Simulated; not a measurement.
Spectroscopic constants of CCl, multiplicity 2 (the spin of the measured ground state).

D_e counts from the fitted minimum to each atom's lowest state at the same level, without counterpoise.

Frozen-core correlation.

Run with an electronic-structure code (Gaussian basis) for Hartree–Fock, density functionals and correlated methods. Each number belongs to the level named beside it.

| level | bond energy D_e (kcal/mol) |
|---|---|
| SVWN5/def2-TZVPP | [?] |
| B97M-V/def2-TZVPP | [?] |
| B3LYP/def2-TZVPP | 97.28 |
| BHLYP/def2-TZVPP | 87.75 |
| wB97X-V/def2-TZVPP | 98.20 |
| wB97M-V/def2-TZVPP | 99.03 |
| B2PLYP/def2-TZVPP | 96.15 |
| CCSD/def2-TZVPP | 86.95 |
| CCSD/def2-QZVPP | 89.38 |

Fill in the missing entries.


- SVWN5/def2-TZVPP, bond energy D_e (kcal/mol): 125.95
- B97M-V/def2-TZVPP, bond energy D_e (kcal/mol): 101.07

The program is a quantum-chemistry and plane-wave code.
